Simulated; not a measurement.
in.yaml

```yaml
crystal:
  periodic: [false, false, false]
  atoms:
    - {symbol: S, position_ang: [0.000000, -0.250020, 1.750402]}
    - {symbol: P, position_ang: [0.000000, 0.517658, 0.000000]}
    - {symbol: S, position_ang: [0.000000, -0.250020, -1.750402]}
basis:
  gaussian: {orbitals: cc-pVDZ}
magnetization: {spin_polarized: true, initial_magnetization: 1}
hamiltonian: {xc: {name: PBE}}
correlation: {method: ccsd_t, electrons: outside_noble_gas}
scf: {lower_state_search: light}
output: {forces: true}
```

```sh
$ dft run in.yaml --threads 1 --pin off --events-out ev --progress --plain --max-ram 2393MiB
```

The program prints:

```
580 factors; integrals over basis functions are off by at most 7.7e-4 eV
mean field evaluation 1: about -30945.4265 eV, gradient 1.1e1 eV
mean field evaluation 2: about -30945.4229 eV, gradient 1.1e1 eV
mean field evaluation 4: about -30945.9483 eV, gradient 6.9e0 eV
mean field evaluation 8: about -30946.2639 eV, gradient 4.6e-2 eV
mean field evaluation 16: about -30946.2639 eV, gradient 4.4e-6 eV
mean field evaluation 32: about -30944.3080 eV, gradient 3.5e-6 eV
mean field evaluation 64: about -30946.2643 eV, gradient 1.1e-1 eV
mean field -30946.26393054 eV, -1137.2542233162 hartree, gradient 4.3e-6 eV, S^2 0.752379; 6 other end points of the search recorded, 0 dependent functions left out
15 core orbitals not correlated: weight in the atoms' cores, before any rotation towards them, 1.000 or more for the frozen orbitals, at most 0.000 for the correlated occupied ones
reference -30905.67564953 eV, -1135.7626315010 hartree; 9, 8 occupied and 30, 31 virtual orbitals, 580 factors
second order -10.87896834 eV of doubles, -0.49529037 eV of singles
cycle   1  -10.62476124 eV  change    7.2e-1 eV  update   1.5e-1
cycle   2  -11.09738691 eV  change   -4.7e-1 eV  update   7.3e-2
cycle   3  -11.19631968 eV  change   -9.9e-2 eV  update   1.1e-2
cycle   4  -11.20185977 eV  change   -5.5e-3 eV  update   3.2e-3
cycle   5  -11.20265602 eV  change   -8.0e-4 eV  update   1.2e-3
cycle   6  -11.20256671 eV  change    8.9e-5 eV  update   5.3e-4
cycle   7  -11.20249888 eV  change    6.8e-5 eV  update   2.4e-4
cycle   8  -11.20263645 eV  change   -1.4e-4 eV  update   1.1e-4
cycle   9  -11.20261836 eV  change    1.8e-5 eV  update   3.7e-5
cycle  10  -11.20260309 eV  change    1.5e-5 eV  update   1.9e-5
cycle  11  -11.20261764 eV  change   -1.5e-5 eV  update   7.8e-6
cycle  12  -11.20261179 eV  change    5.9e-6 eV  update   3.1e-6
cycle  13  -11.20261453 eV  change   -2.7e-6 eV  update   1.4e-6
cycle  14  -11.20261499 eV  change   -4.6e-7 eV  update   4.7e-7
perturbative correction -0.63281125 eV, -0.0232553845 hartree
the calculation of the forces begins
Total energy: -30917.51107577 eV, -1136.1975753929 hartree
Atom 0 at     0.000000    -0.250020     1.750402 Å, force    -0.000000    -0.608583     1.419974 eV/Å
Atom 1 at     0.000000     0.517658     0.000000 Å, force    -0.000000     1.217167     0.000000 eV/Å
Atom 2 at     0.000000    -0.250020    -1.750402 Å, force    -0.000000    -0.608583    -1.419974 eV/Å
Dipole moment:     0.000000     0.082142     0.000000 e Å
```

Forces (eV/Å):
```
S    0.000 -0.609  1.420
P    0.000  1.217  0.000
S    0.000 -0.609 -1.420
```

Ran on 1 thread of Arm Neoverse V1, shared host: 17 s wall, 0.2 GiB peak host memory.
